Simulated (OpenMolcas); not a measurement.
# SO (sulfur oxide): UHF/6-31G (Cholesky decomposition)

Aim: the vertical triplet–singlet gap of SO (sulfur oxide) at UHF/6-31G (Cholesky decomposition), from 2 runs. 

The calculation is run with OpenMolcas 26.06.

### 1 Starting point

SO has 2 atoms, charge 0, and is taken as a triplet. SMILES: `O=S`. Geometry: the measured bond length.

Bond lengths: O1–S2 1.481 Å.

### 2 The energy at UHF/6-31G (Cholesky decomposition)

Contents of job.inp:

```
&GATEWAY
BasLib=$CurrDir
Coord
2
angstrom
O        0.000000       0.000000       0.000000
S        0.000000       0.000000       1.481087
Basis=6-31G
Group=NoSym
&SEWARD
Medium
&SCF
UHF
Spin=3
PrOrbitals=1 1
```

The basis set 6-31G is read from a file made from the Basis Set Exchange's data (not shown).

Started as:

```bash
export MOLCAS_MEM=1860
pymolcas job.inp > job.log
```

The program printed:

```text
--- Start Module: gateway ---

                                              &GATEWAY

                       available to each process: 1.9 GB of memory, 1 thread

 Basis Set     1 Label: O.6-31G
 Basis set is read from library:.
 basistype.tbl is not found

 Basis Set     2 Label: S.6-31G
 Basis set is read from library:.
 basistype.tbl is not found

++    Symmetry information:
      ---------------------

                    Character Table for C1

                             E
                    a        1  x, y, xy, Rz, z, xz, Ry, yz, Rx, I
--

++    Basis set information:
      ----------------------

      Basis set label: O.6-31G.........

      Electronic valence basis set:
      ------------------
      Associated Effective Charge   8.000000 au
      Associated Actual Charge      8.000000 au
      Nuclear Model: Point charge

      Shell  nPrim  nBasis  Cartesian Spherical Contaminant
         s      10       3        X
         p       4       2        X

      Basis set label: S.6-31G.........

      Electronic valence basis set:
      ------------------
      Associated Effective Charge  16.000000 au
      Associated Actual Charge     16.000000 au
      Nuclear Model: Point charge

      Shell  nPrim  nBasis  Cartesian Spherical Contaminant
         s      16       4        X
         p      10       3        X
--

++    Molecular structure info:
      -------------------------

                    ************************************************
                    **** Cartesian Coordinates / bohr, angstrom ****
                    ************************************************

     Center  Label                x              y              z                     x              y              z
        1      O1               0.000000       0.000000       0.000000              0.000000       0.000000       0.000000
        2      S2               0.000000       0.000000       2.798849              0.000000       0.000000       1.481087
--

            Nuclear Potential Energy             45.73308857 au

--- Stop Module: gateway /rc=_RC_ALL_IS_WELL_ ---

--- Start Module: seward ---

                                              &SEWARD

                       available to each process: 1.9 GB of memory, 1 thread

               SEWARD will generate:
                  Multipole Moment integrals up to order  2
                  Kinetic Energy integrals
                  Nuclear Attraction integrals (point charge)
                  One-Electron Hamiltonian integrals
                  Velocity integrals
                  Orbital angular momentum around (  0.0000   0.0000   1.8656 )
                  Velocity quadrupole around (  0.0000   0.0000   1.8656 )
                  Cholesky decomposed two-electron repulsion integrals
                   - CD Threshold:   1.00E-06

                   Integrals are discarded if absolute value <: 1.00E-40
                   Integral cutoff threshold is set to       <: 1.00E-40

            Nuclear Potential Energy             45.73308857 au

      Basis set specifications :
      Symmetry species         a
      Basis functions           22

--- Stop Module: seward /rc=_RC_ALL_IS_WELL_ ---

--- Start Module: scf ---

                                                &SCF

                       available to each process: 1.9 GB of memory, 1 thread

++    Input section:
      --------------

      Header of the integral files:

      Cartesian coordinates in angstrom:
      -----------------------------------------------------
      No.  Label        X            Y            Z
      -----------------------------------------------------
       1   O1         0.00000000   0.00000000   0.00000000
       2   S2         0.00000000   0.00000000   1.48108700
      -----------------------------------------------------
      Nuclear repulsion energy =   45.73308857
--

++    Orbital specifications:
      -----------------------

      Symmetry species               1
                                     a
      Frozen orbitals                0
      Start temperature = 0.500
      End temperature   = 0.010
      Temperature Factor= 0.460
      Deleted orbitals               0
      Total number of orbitals      22
      Number of basis functions     22
--

      Molecular charge                           0.000

++    Optimization specifications:
      ----------------------------

      SCF Algorithm: LK-Cholesky USCF
      LK screening threshold:                     4.50E-02
      Local-Exchange (LK) algorithm.
       - the density matrix is decomposed
      The actual AO density is used
      Number of density matrices in core                 5
      Maximum number of NDDO SCF iterations            400
      Maximum number of HF SCF iterations              400
      Threshold for SCF energy change             1.00E-09
      Threshold for density matrix                1.00E-04
      Threshold for Fock matrix                   1.50E-04
      Threshold for linear dependence             1.00E-09
      Threshold at which DIIS is turned on        1.50E-01
      Maximum depth in the DIIS procedure                5
      Maximum depth in the BFGS Hessian update          30
      Threshold at which QNR/C2DIIS is turned on  7.50E-02
      Threshold for Norm(delta) (QNR/C2DIIS)      1.00E-03
      All orbitals punched on: UHFORB
--

      Input vectors read from INPORB
      Orbital file label: *Guess orbitals

++ Convergence information
                               UHF SCF        iterations: Energy and convergence statistics

Iter     Tot. SCF        One-elec.       Two-elec.     Energy      Max Dij or  Max Fij      DNorm      TNorm      AccCon     Time
         Energy          Energy          Energy        Change      Delta Norm                                                in Sec.
   1  -470.680248457  -742.149551041   225.736214014   0.00E+00    1.35E-01*   2.94E-01*    7.26E+00   8.52E+01   None         0.
   2  -470.853021447  -738.956457134   222.370347118  -1.73E-01*   1.52E-01*   1.25E-01*    7.55E+00   8.46E+01   EDIIS        0.
   3  -471.734716825  -743.527456385   226.059650991  -8.82E-01*   5.40E-01*   2.65E-01*    7.12E+00   8.53E+01   EDIIS        0.
   4  -472.006842470  -741.954993617   224.215062578  -2.72E-01*   5.44E-01*   2.89E-01*    7.17E+00   8.50E+01   EDIIS        0.
   5  -472.091719089  -743.624470483   225.799662825  -8.49E-02*   1.14E-01*   1.66E-01*    7.05E+00   8.52E+01   EDIIS        0.
   6  -472.225890000  -742.600880324   224.641901755  -1.34E-01*   1.01E-01*   6.71E-02*    7.09E+00   8.51E+01   EDIIS        0.
   7  -472.226980901  -742.944607287   224.984537817  -1.09E-03*   1.60E-02*   2.80E-02*    7.07E+00   8.51E+01   EDIIS        0.

       Fermi aufbau procedure completed!
      nOcc(alpha)=   13
      nOcc(beta) =   11

   8  -472.231565527  -742.784753513   224.820099416  -4.58E-03*   6.93E-03*   3.82E-03*    7.08E+00   8.51E+01   c2DIIS       0.
   9  -472.231666166  -742.792772894   224.828018159  -1.01E-04*   9.33E-03*   1.77E-03*    7.08E+00   8.51E+01   QNRc2DIIS    0.
  10  -472.231700182  -742.792903448   224.828114696  -3.40E-05*   2.93E-02*   1.24E-03*    7.08E+00   8.51E+01   QNRc2DIIS    0.
  11  -472.231738885  -742.783642607   224.818815153  -3.87E-05*   4.38E-03*   9.60E-04*    7.08E+00   8.51E+01   QNRc2DIIS    0.
  12  -472.231742962  -742.786822079   224.821990548  -4.08E-06*   3.87E-03*   6.71E-04*    7.08E+00   8.51E+01   QNRc2DIIS    0.
  13  -472.231745203  -742.784018979   224.819185206  -2.24E-06*   3.34E-04    7.64E-05     7.08E+00   8.51E+01   QNRc2DIIS    0.
  14  -472.231745240  -742.783831519   224.818997710  -3.72E-08*   5.31E-04    4.88E-05     7.08E+00   8.51E+01   QNRc2DIIS    0.
  15  -472.231745270  -742.783817900   224.818984061  -2.98E-08*   9.11E-05    1.42E-05     7.08E+00   8.51E+01   QNRc2DIIS    0.
  16  -472.231745272  -742.783814461   224.818980620  -1.45E-09*   2.39E-05    3.82E-06     7.08E+00   8.51E+01   QNRc2DIIS    0.
  17  -472.231745272  -742.783834297   224.819000456  -9.60E-11    2.30E-06    4.20E-07     7.08E+00   8.51E+01   QNRc2DIIS    0.

       Convergence after  17 Iterations
--

 *****************************************************************************************************************************
 *                                             SCF/KS-DFT Program, Final results                                             *
 *                                                       Final Results                                                       *
 *****************************************************************************************************************************

::    Total SCF energy                               -472.2317452719
      One-electron energy                            -742.7838342969
      Two-electron energy                             224.8190004559
      Nuclear repulsion energy                         45.7330885692
      Kinetic energy (interpolated)                   472.6056389327
      Virial theorem                                    0.9992088675
      Total spin, S(S+1)                                2.0261765124
      Total spin, S                                     1.0087002726
      Max non-diagonal density matrix element           0.0000009321
      Max non-diagonal Fock matrix element              0.0000001971

      All orbitals with orbital energies smaller than  E(LUMO)+0.5 are printed

++    Molecular orbitals:
      -------------------

      Title: UHF orbitals (alpha)

      Molecular orbitals for symmetry species 1: a

          Orbital            1         2         3         4         5         6         7         8         9        10
          Energy          -92.0526  -20.6891   -9.0722   -6.7571   -6.7571   -6.7495   -1.5168   -0.9561   -0.7120   -0.7120
          Occ. No.          1.0000    1.0000    1.0000    1.0000    1.0000    1.0000    1.0000    1.0000    1.0000    1.0000

          Orbital           11        12        13        14        15        16        17        18
          Energy           -0.6277   -0.4324   -0.4324    0.1596    0.3989    0.4625    0.4625    0.6027
          Occ. No.          1.0000    1.0000    1.0000    0.0000    0.0000    0.0000    0.0000    0.0000

--

      All orbitals with orbital energies smaller than  E(LUMO)+0.5 are printed

++    Molecular orbitals:
      -------------------

      Title: UHF orbitals (beta)

      Molecular orbitals for symmetry species 1: a

          Orbital            1         2         3         4         5         6         7         8         9        10
          Energy          -92.0407  -20.6386   -9.0595   -6.7461   -6.7274   -6.7274   -1.3851   -0.8102   -0.5691   -0.4874
          Occ. No.          1.0000    1.0000    1.0000    1.0000    1.0000    1.0000    1.0000    1.0000    1.0000    1.0000

          Orbital           11        12        13        14        15        16        17
          Energy           -0.4874    0.0385    0.0385    0.1940    0.4236    0.5142    0.5142
          Occ. No.          1.0000    0.0000    0.0000    0.0000    0.0000    0.0000    0.0000

--

++    Molecular charges:
      ------------------

      Mulliken charges per centre and basis function type
      ---------------------------------------------------

                            O1                      S2
                     alpha        beta       alpha        beta
      1s           2.0045      1.9855      2.9889      2.9303
      2px          0.9933      0.5706      2.0067      1.4294
      2pz          0.6872      0.6922      1.3193      1.3919
      2py          0.9933      0.5706      2.0067      1.4294
      Total        4.6783      3.8189      8.3217      7.1811
      Total              8.4972                 15.5028

      Charge           -0.4972                  0.4972

      Total electronic charge=   24.000000

      Total            charge=   -0.000000
--

++    Molecular orbitals:
      -------------------

      Title: Natural orbitals

      Molecular orbitals for symmetry species 1: a

          Orbital            1         2         3         4         5         6         7         8         9        10
          Energy          -92.0448  -20.6128   -9.0658   -6.7735   -6.7422   -6.7422   -0.9784   -1.0678   -0.9110   -0.5864
          Occ. No.          2.0000    2.0000    2.0000    2.0000    2.0000    2.0000    1.9998    1.9995    1.9970    1.9952

          Orbital           11        12        13        14        15        16        17        18        19        20
          Energy           -0.5864   -0.1974   -0.1974    1.0078    1.0078    0.2529    1.2924    1.3024    0.6471    0.6471
          Occ. No.          1.9952    1.0000    1.0000    0.0048    0.0048    0.0030    0.0005    0.0002    0.0000    0.0000

          Orbital           21        22
          Energy            0.6331    0.5642
          Occ. No.          0.0000    0.0000

--

++    Molecular properties:
      ---------------------

      Charge (e):
                      =   -0.0000
      Dipole Moment (debye):
      Origin of the operator (angstrom)=    0.0000    0.0000    0.9872
                   X= -5.1460E-17               Y=  3.4177E-16               Z=  1.9075E+00           Total=  1.9075E+00
      Quadrupole Moment (debye*angstrom):
      Origin of the operator (angstrom)=    0.0000    0.0000    0.9872
                  XX= -1.7670E+01              XY=  5.8715E-15              XZ=  2.0299E-16              YY= -1.7670E+01
                  YZ=  3.2494E-16              ZZ= -1.9527E+01
      In traceless form (debye*angstrom)
                  XX=  9.2858E-01              XY=  8.8072E-15              XZ=  3.0448E-16              YY=  9.2858E-01
                  YZ=  4.8741E-16              ZZ= -1.8572E+00
--

--- Stop Module: scf /rc=_RC_ALL_IS_WELL_ ---

.##################.
.# Happy landing! #.
.##################.

    Timing: Wall=1.39 User=1.15 System=0.19
```

Wall time 1.6 s (1 thread of Arm Neoverse V2, shared host); peak memory 0.093 GiB.

(Part 1 of 2 ends here.)
